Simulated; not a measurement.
System: rock-salt ScN. Method: PBE0-D3(BJ) (plane waves, PAW).

Run with plane-wave cutoff 460 eV, 10×10×10 k mesh, Fermi–Dirac smearing 0.01 eV, scalar-relativistic PAW data made under PBE.

Cell (relaxed at this level):

```
CELL_PARAMETERS angstrom
      0.00000     2.22387     2.22387
      2.22387     0.00000     2.22387
      2.22387     2.22387     0.00000
ATOMIC_POSITIONS crystal
  Sc 0.00000 0.00000 0.00000
  N  0.50000 0.50000 0.50000
```

Question: Give the computed Γ–Γ gap, pressure derivative B′ of the bulk modulus and bulk modulus.

Answer: 
Γ–Γ gap: 4.50 eV
pressure derivative B′ of the bulk modulus: 4.1
bulk modulus: 230 GPa

Static lattice: no zero-point or thermal effects.

It cost around 13 core-minutes (rough) of CPU time.
